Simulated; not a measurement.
Elastic constant C44 (GPa) of solids drawn from the class of elemental solids other than molecular ones, at two levels: PBEsol (plane waves, PAW), and r²SCAN (PAW).

```json
[
 {"solid": "hcp Os", "PBEsol": "278", "r²SCAN": "276", "shift (%)": "-0.7"},
 {"solid": "fcc Al", "PBEsol": "31.0", "r²SCAN": "40.4", "shift (%)": "+30"},
 {"solid": "fcc Ag", "PBEsol": "55.8", "r²SCAN": "45.7", "shift (%)": "-18.1"},
 {"solid": "bcc Na", "PBEsol": "6.54", "r²SCAN": "6.49", "shift (%)": "-0.8"},
 {"solid": "fcc Pb", "PBEsol": "20.2", "r²SCAN": "17.1", "shift (%)": "-15.3"},
 {"solid": "hcp Be", "PBEsol": "170", "r²SCAN": "178", "shift (%)": "+4.7"},
 {"solid": "bcc Ba", "PBEsol": "11.3", "r²SCAN": "9.36", "shift (%)": "-17.2"},
 {"solid": "fcc Cu", "PBEsol": "95.9", "r²SCAN": "93.7", "shift (%)": "-2.3"},
 {"solid": "fcc Pt", "PBEsol": "76.3", "r²SCAN": "58.7", "shift (%)": "-23"},
 {"solid": "fcc Au", "PBEsol": "39.6", "r²SCAN": "31.7", "shift (%)": "-19.9"}
]
```

The shifts run from -23 % to +30 %, with a median of -8.8 %.

Over all 10 rows r²SCAN is the larger in 2.

The program's runs of these crystals have no spin polarisation. Meta-GGA and hybrid levels favour moments, which can bear on fcc Pt.

Spin–orbit coupling is left out, also for the solids with elements from indium on (hcp Os, fcc Pb, bcc Ba, fcc Pt, fcc Au); its size isn't shown.

Each level is taken at its own relaxed cell. The program's density-functional and Hartree–Fock values are scalar-relativistic unless marked +SOC, with PAW data made under PBE.

The program is an electronic-structure code.
